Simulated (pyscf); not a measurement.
`[CH3][Hf]([Cl])([Cl])[Cl]` + `[H]` [doublet] → `[CH2][Hf]([Cl])([Cl])[Cl]` [doublet] + `[H][H]`, a hydrogen abstraction (doublet surface; C–H broken, H–H formed). Optimised with ωB97X-D3(BJ)/def2-SVP in PySCF. Energies in kJ/mol from the separated reactants.

Small-basis levels: PySCF, no dispersion term, spherical d functions. Open shells are spin-unrestricted. 

Quick HF/6-31G*+LANL2DZ single points give ΔE‡ = 90.1 kJ/mol and ΔE = -14.6 kJ/mol. What does ωB97M-D3(BJ)/def2-TZVP give, and how far is the quick result from it?

ωB97M-D3(BJ)/def2-TZVP gives ΔE‡ = 39.0 kJ/mol and ΔE = -16.3 kJ/mol. HF/6-31G*+LANL2DZ lies 51.1 kJ/mol over it in the barrier and 1.7 kJ/mol over it in the reaction energy, so on this step it does not hold to within 12.6 kJ/mol. ωB97M-D3(BJ)/def2-TZVP has limits of its own. This is the saddle that the search found; another between the same sides may lie lower. The angle at the transferred H is 170°. Open-shell species with a d-block atom are single-reference here; other states, and whether the spin sits on metal or ligand, were not checked. Elements past Kr carry the def2 core potentials, without spin-orbit coupling.
